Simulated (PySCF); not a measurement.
PySCF input for CH3O, SMILES [CH2]O, multiplicity 2, PBE/def2-TZVPD. The structure is a stationary point at B3LYP-D3(BJ)/def2-TZVP. The isomer is the one that the SMILES or the coordinates give; other isomers of the formula were not compared.

```python
import numpy as np
from pyscf import gto, scf, dft, lo
from pyscf.data import radii
from pyscf.prop.polarizability import uks as pol

mol = gto.M(
    atom='''
    C    -0.63983331    0.22949526    0.10108692
    O     0.59839048   -0.32002135   -0.06229137
    H    -1.44772346   -0.47058642   -0.04140579
    H    -0.77259612    1.28911609   -0.07437427
    H     1.27219552    0.36466952    0.00758950
    ''',
    basis='def2-TZVPD',
    charge=0,
    spin=1,
    max_memory=1600,
    verbose=4,
)
mf = dft.UKS(mol, xc='pbe').density_fit(auxbasis='def2-universal-jkfit')
mf.grids.level = 3
mf.conv_tol = 1e-10
mf.max_cycle = 100
mf.kernel()
fine, coarse = mf.grids, dft.Grids(mol).set(level=1).build(with_non0tab=True)
for _ in range(3):  # follow internal instabilities
    mf.grids = coarse
    mo, _, stable, _ = mf.stability(return_status=True, nroots=4)
    mf.grids = fine
    if stable:
        break
    mf.kernel(mf.make_rdm1(mo, mf.mo_occ))
mf.analyze()

# [left out here: the lines that compute and print the populations, bond orders and multipoles]
```

Log of the run:

```
PySCF version 2.14.0

[INPUT] verbose = 4
[INPUT] num. atoms = 5
[INPUT] num. electrons = 17
[INPUT] charge = 0
[INPUT] spin (= nelec alpha-beta = 2S) = 1
[INPUT] symmetry False subgroup None
[INPUT] Mole.unit = angstrom
[INPUT] Symbol           X                Y                Z      unit          X                Y                Z       unit  Magmom
[INPUT]  1 C     -0.639833310000   0.229495260000   0.101086920000 AA   -1.209109721274   0.433683188286   0.191026593576 Bohr   0.0
[INPUT]  2 O      0.598390480000  -0.320021350000  -0.062291370000 AA    1.130794122747  -0.604752705514  -0.117713629224 Bohr   0.0
[INPUT]  3 H     -1.447723460000  -0.470586420000  -0.041405790000 AA   -2.735800843508  -0.889279451740  -0.078245603071 Bohr   0.0
[INPUT]  4 H     -0.772596120000   1.289116090000  -0.074374270000 AA   -1.459995071702   2.436076352870  -0.140547001014 Bohr   0.0
[INPUT]  5 H      1.272195520000   0.364669520000   0.007589500000 AA    2.404101109699   0.689125518777   0.014342076422 Bohr   0.0

nuclear repulsion = 35.3110824336656
number of shells = 42
number of NR pGTOs = 140
number of NR cGTOs = 104
basis = def2-TZVPD
ecp = {}


[settings echo left out]
init E= -115.040545256956
  alpha nocc = 9  HOMO = -0.173532496464489  LUMO = -0.0303187805099761
  beta  nocc = 8  HOMO = -0.394772761999  LUMO = -0.173532496464482

WARN: HOMO -0.173532496464489 >= LUMO -0.173532496464482

cycle= 1 E= -114.906409019481  delta_E= 0.134  |g|= 0.435  |ddm|= 1.09
  alpha nocc = 9  HOMO = -0.0520769819793294  LUMO = 0.00166656335019767
  beta  nocc = 8  HOMO = -0.178124004755791  LUMO = -0.00466229297553287
  HOMO = -0.0520769819793  LUMO = -0.00466229297553  gap/eV = 1.29022
cycle= 2 E= -114.635591252786  delta_E= 0.271  |g|= 0.94  |ddm|= 1.53
  alpha nocc = 9  HOMO = -0.127370688400415  LUMO = -0.0216661632811075
  beta  nocc = 8  HOMO = -0.305268957168838  LUMO = -0.0635595182479243
  HOMO = -0.1273706884  LUMO = -0.0635595182479  gap/eV = 1.73639
cycle= 3 E= -114.97042710374  delta_E= -0.335  |g|= 0.108  |ddm|=  1.2
  alpha nocc = 9  HOMO = -0.148433399782768  LUMO = -0.0190355233137289
  beta  nocc = 8  HOMO = -0.31181600004459  LUMO = -0.0807248134434815
  HOMO = -0.148433399783  LUMO = -0.0807248134435  gap/eV = 1.84244
cycle= 4 E= -114.974965073747  delta_E= -0.00454  |g|= 0.0431  |ddm|= 0.145
  alpha nocc = 9  HOMO = -0.139276892762229  LUMO = -0.0176336856347916
  beta  nocc = 8  HOMO = -0.304967357696004  LUMO = -0.0700066562343054
  HOMO = -0.139276892762  LUMO = -0.0700066562343  gap/eV = 1.88494
cycle= 5 E= -114.97587654985  delta_E= -0.000911  |g|= 0.00743  |ddm|= 0.0611
  alpha nocc = 9  HOMO = -0.140088712617949  LUMO = -0.0182798008412988
  beta  nocc = 8  HOMO = -0.305305685198217  LUMO = -0.0699538222890936
  HOMO = -0.140088712618  LUMO = -0.0699538222891  gap/eV = 1.90847
cycle= 6 E= -114.975902609663  delta_E= -2.61e-05  |g|= 0.000852  |ddm|= 0.0097
  alpha nocc = 9  HOMO = -0.140102978410418  LUMO = -0.0182105731214186
  beta  nocc = 8  HOMO = -0.305265678181346  LUMO = -0.0697107085191213
  HOMO = -0.14010297841  LUMO = -0.0697107085191  gap/eV = 1.91547
cycle= 7 E= -114.975903081922  delta_E= -4.72e-07  |g|= 0.000375  |ddm|= 0.00145
  alpha nocc = 9  HOMO = -0.140157775493382  LUMO = -0.0182369737048411
  beta  nocc = 8  HOMO = -0.305286028565781  LUMO = -0.0697042374151593
  HOMO = -0.140157775493  LUMO = -0.0697042374152  gap/eV = 1.91714
cycle= 8 E= -114.975903163425  delta_E= -8.15e-08  |g|= 9.41e-05  |ddm|= 0.000534
  alpha nocc = 9  HOMO = -0.140152729981882  LUMO = -0.0182259244822376
  beta  nocc = 8  HOMO = -0.305271561921959  LUMO = -0.0696870032992969
  HOMO = -0.140152729982  LUMO = -0.0696870032993  gap/eV = 1.91747
cycle= 9 E= -114.97590316853  delta_E= -5.1e-09  |g|= 1.31e-05  |ddm|= 0.000123
  alpha nocc = 9  HOMO = -0.140151933046464  LUMO = -0.0182264010050943
  beta  nocc = 8  HOMO = -0.305270674682465  LUMO = -0.0696861710291294
  HOMO = -0.140151933046  LUMO = -0.0696861710291  gap/eV = 1.91747
cycle= 10 E= -114.975903168654  delta_E= -1.24e-10  |g|= 3.89e-06  |ddm|= 2.01e-05
  alpha nocc = 9  HOMO = -0.140151946163961  LUMO = -0.0182261787783418
  beta  nocc = 8  HOMO = -0.305270941590024  LUMO = -0.0696864641420021
  HOMO = -0.140151946164  LUMO = -0.069686464142  gap/eV = 1.91746
cycle= 11 E= -114.975903168662  delta_E= -8.3e-12  |g|= 1.07e-06  |ddm|= 5.2e-06
  alpha nocc = 9  HOMO = -0.140152169213433  LUMO = -0.0182263109590544
  beta  nocc = 8  HOMO = -0.305271353639245  LUMO = -0.0696866903933007
  HOMO = -0.140152169213  LUMO = -0.0696866903933  gap/eV = 1.91746
Extra cycle  E= -114.975903168662  delta_E= 6.54e-13  |g|= 1.62e-06  |ddm|= 2.53e-06
converged SCF energy = -114.975903168662  <S^2> = 0.75303069  2S+1 = 2.0030284
tot grids = 17776
uhf_internal: lowest eigs of H = [0.48701342 0.49279995 0.51212632 0.53391334]
<class 'pyscf.df.df_jk.DFUKS'> wavefunction is stable in the internal stability analysis
**** SCF Summaries ****
[...]
spin_pop of  1 O 3pz       0.00015
spin_pop of  1 O 4px      -0.00004
spin_pop of  1 O 4py      -0.00001
spin_pop of  1 O 4pz       0.00147
spin_pop of  1 O 5px       0.00001
spin_pop of  1 O 5py      -0.00000
spin_pop of  1 O 5pz       0.00102
spin_pop of  1 O 3dxy     -0.00001
spin_pop of  1 O 3dyz     -0.00009
spin_pop of  1 O 3dz^2    -0.00005
spin_pop of  1 O 3dxz      0.00054
spin_pop of  1 O 3dx2-y2   -0.00002
spin_pop of  1 O 4dxy      0.00002
spin_pop of  1 O 4dyz     -0.00004
spin_pop of  1 O 4dz^2     0.00005
spin_pop of  1 O 4dxz      0.00053
spin_pop of  1 O 4dx2-y2    0.00002
spin_pop of  1 O 5dxy     -0.00000
spin_pop of  1 O 5dyz      0.00014
spin_pop of  1 O 5dz^2     0.00008
spin_pop of  1 O 5dxz      0.00127
spin_pop of  1 O 5dx2-y2    0.00001
spin_pop of  1 O 4f-3      0.00000
spin_pop of  1 O 4f-2      0.00000
spin_pop of  1 O 4f-1     -0.00002
spin_pop of  1 O 4f+0     -0.00001
spin_pop of  1 O 4f+1     -0.00003
spin_pop of  1 O 4f+2      0.00001
spin_pop of  1 O 4f+3      0.00000
spin_pop of  2 H 1s       -0.02047
spin_pop of  2 H 2s       -0.00007
spin_pop of  2 H 3s        0.00010
spin_pop of  2 H 2px       0.00001
spin_pop of  2 H 2py       0.00003
spin_pop of  2 H 2pz       0.00316
spin_pop of  2 H 3px       0.00004
spin_pop of  2 H 3py      -0.00003
spin_pop of  2 H 3pz       0.00206
spin_pop of  3 H 1s       -0.01789
spin_pop of  3 H 2s       -0.00004
spin_pop of  3 H 3s        0.00009
spin_pop of  3 H 2px       0.00003
spin_pop of  3 H 2py       0.00003
spin_pop of  3 H 2pz       0.00348
spin_pop of  3 H 3px       0.00002
spin_pop of  3 H 3py       0.00002
spin_pop of  3 H 3pz       0.00212
spin_pop of  4 H 1s       -0.00413
spin_pop of  4 H 2s        0.00013
spin_pop of  4 H 3s        0.00001
spin_pop of  4 H 2px       0.00005
spin_pop of  4 H 2py      -0.00004
spin_pop of  4 H 2pz       0.00066
spin_pop of  4 H 3px       0.00004
spin_pop of  4 H 3py       0.00000
spin_pop of  4 H 3pz       0.00006
 ** Mulliken Spin Density (per atom)  **
spin density of  0 C =      0.86007
spin density of  1 O =      0.17044
spin density of  2 H =     -0.01518
spin density of  3 H =     -0.01212
spin density of  4 H =     -0.00320
 ** Mulliken pop alpha/beta on meta-lowdin orthogonal AOs **
 ** Mulliken pop       alpha | beta **
pop of  0 C 1s        0.99992 | 0.99993
pop of  0 C 2s        0.55509 | 0.50195
pop of  0 C 3s        0.00270 | 0.00216
pop of  0 C 4s        0.00032 | 0.00025
pop of  0 C 5s        0.00010 | 0.00010
pop of  0 C 6s        0.00006 | 0.00005
pop of  0 C 2px       0.43069 | 0.42078
pop of  0 C 2py       0.54623 | 0.53222
pop of  0 C 2pz       0.95245 | 0.18145
pop of  0 C 3px       0.00252 | 0.00262
pop of  0 C 3py       0.00256 | 0.00277
pop of  0 C 3pz       0.00678 | 0.00007
pop of  0 C 4px       0.00060 | 0.00061
pop of  0 C 4py       0.00015 | 0.00014
pop of  0 C 4pz       0.00032 | 0.00003
pop of  0 C 3dxy      0.00112 | 0.00102
pop of  0 C 3dyz      0.00082 | 0.00039
pop of  0 C 3dz^2     0.00060 | 0.00159
pop of  0 C 3dxz      0.00320 | 0.00130
pop of  0 C 3dx2-y2    0.00096 | 0.00089
pop of  0 C 4dxy      0.00019 | 0.00020
pop of  0 C 4dyz      0.00038 | 0.00002
pop of  0 C 4dz^2     0.00014 | 0.00005
pop of  0 C 4dxz      0.00138 | 0.00001
pop of  0 C 4dx2-y2    0.00023 | 0.00024
pop of  0 C 5dxy      0.00011 | 0.00013
pop of  0 C 5dyz      0.00031 | 0.00001
pop of  0 C 5dz^2     0.00029 | 0.00010
pop of  0 C 5dxz      0.00125 | 0.00001
pop of  0 C 5dx2-y2    0.00026 | 0.00026
pop of  0 C 4f-3      0.00042 | 0.00032
pop of  0 C 4f-2      0.00001 | 0.00000
pop of  0 C 4f-1      0.00013 | 0.00034
pop of  0 C 4f+0      0.00018 | 0.00021
pop of  0 C 4f+1      0.00011 | 0.00027
pop of  0 C 4f+2      0.00002 | 0.00002
pop of  0 C 4f+3      0.00011 | 0.00009
pop of  1 O 1s        0.99996 | 0.99997
pop of  1 O 2s        0.80941 | 0.80608
pop of  1 O 3s        0.00235 | 0.00222
pop of  1 O 4s        0.00045 | 0.00042
pop of  1 O 5s        0.00024 | 0.00017
pop of  1 O 6s        0.00016 | 0.00013
pop of  1 O 2px       0.64896 | 0.65475
pop of  1 O 2py       0.83168 | 0.83295
pop of  1 O 2pz       0.98030 | 0.81145
pop of  1 O 3px       0.00292 | 0.00287
pop of  1 O 3py       0.00145 | 0.00145
pop of  1 O 3pz       0.00064 | 0.00048
pop of  1 O 4px       0.00014 | 0.00018
pop of  1 O 4py       0.00019 | 0.00021
pop of  1 O 4pz       0.00151 | 0.00004
pop of  1 O 5px       0.00019 | 0.00018
pop of  1 O 5py       0.00021 | 0.00021
pop of  1 O 5pz       0.00109 | 0.00007
pop of  1 O 3dxy      0.00208 | 0.00209
pop of  1 O 3dyz      0.00126 | 0.00135
pop of  1 O 3dz^2     0.00165 | 0.00170
pop of  1 O 3dxz      0.00068 | 0.00015
pop of  1 O 3dx2-y2    0.00100 | 0.00102
pop of  1 O 4dxy      0.00013 | 0.00012
pop of  1 O 4dyz      0.00016 | 0.00020
pop of  1 O 4dz^2     0.00033 | 0.00028
pop of  1 O 4dxz      0.00059 | 0.00005
pop of  1 O 4dx2-y2    0.00011 | 0.00010
pop of  1 O 5dxy      0.00013 | 0.00013
pop of  1 O 5dyz      0.00015 | 0.00001
pop of  1 O 5dz^2     0.00014 | 0.00007
pop of  1 O 5dxz      0.00141 | 0.00013
pop of  1 O 5dx2-y2    0.00003 | 0.00002
pop of  1 O 4f-3      0.00017 | 0.00017
pop of  1 O 4f-2      0.00000 | 0.00000
pop of  1 O 4f-1      0.00010 | 0.00012
pop of  1 O 4f+0      0.00008 | 0.00009
pop of  1 O 4f+1      0.00009 | 0.00012
pop of  1 O 4f+2      0.00002 | 0.00001
pop of  1 O 4f+3      0.00008 | 0.00008
pop of  2 H 1s        0.41908 | 0.43955
pop of  2 H 2s        0.00274 | 0.00280
pop of  2 H 3s        0.00153 | 0.00143
pop of  2 H 2px       0.00043 | 0.00042
pop of  2 H 2py       0.00030 | 0.00027
pop of  2 H 2pz       0.00321 | 0.00005
pop of  2 H 3px       0.00055 | 0.00052
pop of  2 H 3py       0.00034 | 0.00038
pop of  2 H 3pz       0.00207 | 0.00001
pop of  3 H 1s        0.43100 | 0.44889
pop of  3 H 2s        0.00223 | 0.00227
pop of  3 H 3s        0.00143 | 0.00133
pop of  3 H 2px       0.00031 | 0.00027
pop of  3 H 2py       0.00045 | 0.00042
pop of  3 H 2pz       0.00355 | 0.00007
pop of  3 H 3px       0.00043 | 0.00041
pop of  3 H 3py       0.00020 | 0.00017
pop of  3 H 3pz       0.00213 | 0.00001
pop of  4 H 1s        0.31187 | 0.31599
pop of  4 H 2s        0.00388 | 0.00375
pop of  4 H 3s        0.00314 | 0.00313
pop of  4 H 2px       0.00067 | 0.00062
pop of  4 H 2py       0.00080 | 0.00083
pop of  4 H 2pz       0.00178 | 0.00113
pop of  4 H 3px       0.00049 | 0.00045
pop of  4 H 3py       0.00036 | 0.00036
pop of  4 H 3pz       0.00007 | 0.00002
In total             9.00000 | 8.00000
 [note: PySCF takes these on meta-Lowdin orbitals]
 ** Mulliken atomic charges   ( Nelec_alpha | Nelec_beta ) **
charge of  0C =     -0.16532  (     3.51270      2.65262 )
charge of  1O =     -0.41410  (     4.29227      4.12183 )
charge of  2H =      0.12435  (     0.43023      0.44542 )
charge of  3H =      0.10441  (     0.44173      0.45386 )
charge of  4H =      0.35067  (     0.32306      0.32627 )
Dipole moment(X, Y, Z, Debye):  0.59516,  1.28462, -0.23230
Mulliken charges [-0.3273 -0.3513  0.1966  0.1903  0.2917] spin [ 0.8599  0.1448  0.0025 -0.0013 -0.006 ]
lowdin charges [-0.1086 -0.0574  0.0415  0.0416  0.0829] spin [0.6622 0.243  0.045  0.049  0.0009]
meta_lowdin charges [-0.1653 -0.4141  0.1243  0.1044  0.3507] spin [ 0.8601  0.1704 -0.0152 -0.0121 -0.0032]
bond order C1-O2: Mayer 1.140, Wiberg (Lowdin) 2.278
bond order C1-H3: Mayer 0.998, Wiberg (Lowdin) 0.964
bond order O2-H3: Mayer 0.011, Wiberg (Lowdin) 0.226
bond order C1-H4: Mayer 0.984, Wiberg (Lowdin) 0.957
bond order O2-H4: Mayer 0.034, Wiberg (Lowdin) 0.217
bond order H3-H4: Mayer 0.025, Wiberg (Lowdin) 0.133
bond order C1-H5: Mayer 0.016, Wiberg (Lowdin) 0.217
bond order O2-H5: Mayer 0.902, Wiberg (Lowdin) 1.140
dipole / D [ 0.5952  1.2846 -0.2323] traceless quadrupole (Buckingham) / D A [[ 2.9181  2.885   0.7286]
 [ 2.885   0.1811 -0.2833]
 [ 0.7286 -0.2833 -3.0992]]
ESP charges [-0.4378 -0.3571  0.227   0.1671  0.4008]
Isotropic polarizability 22.3867944991
Polarizability anisotropy 4.34120338244
 [note: both in bohr^3. This anisotropy is formed from the diagonal elements only, in the input frame; it leaves out the off-diagonal ones (xy -0.980, xz -0.495, yz 0.167), so the rotation-invariant anisotropy is larger]
```

The run converged.
